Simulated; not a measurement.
For Ge (P6₃/mmc, No. 194, 8 atoms in the cell; start mp-1091415; another form than the element's usual one), PBE-D3(BJ) (plane waves, PAW) gives:

lattice parameter a: 4.021 Å
c axis length: 13.205 Å

What does r²SCAN-D4 (PAW) give for the same quantities?


- lattice constant a: 3.990 Å (shrinks by 0.8 %)
- lattice parameter c: 13.109 Å (shrinks by 0.7 %)

Changes are worked out from the printed values.

Unless a cell is named, each level is at its own relaxed cell (PBE-D3(BJ) 23.11, r²SCAN-D4 22.60 Å³/atom).

Caveats: the relaxation could not lower the start's symmetry, so the cell can be a saddle point above a distorted one (PBE-D3(BJ), r²SCAN-D4). The program's density-functional and Hartree–Fock values are scalar-relativistic unless marked +SOC, with PAW data made under PBE.

A start named mp-… is a Materials Project structure, which need not be a measured phase.
